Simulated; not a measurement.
System: oxirane, C2H4O, net charge 0, singlet state. SMILES: C1CO1
Structure (B3LYP-D3(BJ)/def2-TZVP minimum search):
```
C
H 1 1.0856
H 1 1.0856 2 115.55
O 1 1.4278 2 115.22 3 -138.36
C 4 1.4278 1 61.63 2 -110.75
H 5 1.0856 4 115.22 1 -110.75
H 5 1.0856 6 115.55 4 138.36
```
Charge 0, spin multiplicity 1.

Wanted: vertical triplet-singlet gap, E(triplet) - E(singlet), in eV. Conventions: non-relativistic; no spin-orbit coupling; each state is the SCF solution reached for its charge and spin; open shells spin-unrestricted; dispersion terms only where a functional's name holds one; 6-31G* and kin with 6d, 5d where marked. Ab initio and DFT rows: single points at B3LYP-D3(BJ) geometries. Levels can end on unlike triplets.

| species | coefficient | E at B3LYP/6-31G*, Eh | E at wB97X-V/def2-TZVPD, Eh |
|---|---|---|---|
| charge 0, triplet | +1 | -153.48737 | -153.52890 |
| charge 0, singlet | -1 | -153.78616 | -153.80369 |

 1 Eh = 27.2114 eV.

Task: Compute it at each level from the table.

Result: 
- B3LYP/6-31G*: the sum of coefficient times E is 0.29879 Eh, or 8.130 eV. Result: 8.13 eV.
- wB97X-V/def2-TZVPD: the sum of coefficient times E is 0.27479 Eh, or 7.477 eV. Result: 7.48 eV.
